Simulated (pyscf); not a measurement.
## Routes from HO–AlH₂ + ammonia (NH₃)

Candidate steps break at most two bonds and form at most two. Each was searched with GFN2-xTB (tblite) first. Structures and frequencies: ωB97X-D3(BJ)/def2-SVP in PySCF. Energies: ωB97M-D3(BJ)/def2-TZVP, kcal/mol, from the separated reactants, singlet surface; ΔG‡ with ideal gas, 1 atm, RRHO with modes under 100 cm⁻¹ raised to 100, one conformer, R ln 2 for chiral ones without a mode under 150 cm⁻¹.

```tsv
products	type	ΔE‡	ΔE	ΔG‡ 298 K	ΔG‡ 900 K	ν‡ (cm⁻¹)
H₂N–AlH–OH + H₂	four-centre exchange	3.4	-17.5	11.9	31.8	1298i
HO–AlH₂ + NH₃	four-centre exchange	80.2	0.0	86.8	106.9	1428i
```

Row 1: On the reactant side the descent ends in an adduct with a Al–N contact, 29.9 kcal/mol under the separated species and 32.0 kcal/mol under the saddle at ωB97X-D3(BJ)/def2-TZVP. Row 2: On the reactant side the descent ends in an adduct with a Al–N contact (not fully relaxed), 29.8 kcal/mol under the separated species and 112.6 kcal/mol under the saddle at ωB97X-D3(BJ)/def2-TZVP. On the product side the descent ends in an adduct with a Al–N contact (not fully relaxed), 29.6 kcal/mol under the separated species and 112.5 kcal/mol under the saddle at ωB97X-D3(BJ)/def2-TZVP. 

Candidates for which no direct saddle was found, with how the search ended (this doesn't prove that none exists):
- H₂O + H₂N–AlH₂: saddle found joins the same species on both sides

Plain bond fissions and candidates not yet searched are not listed, and one of them may be faster. Each barrier is that of the saddle found; lower ones may exist. One closed-shell reference is unstable to symmetry breaking; treat the single-reference values with care.
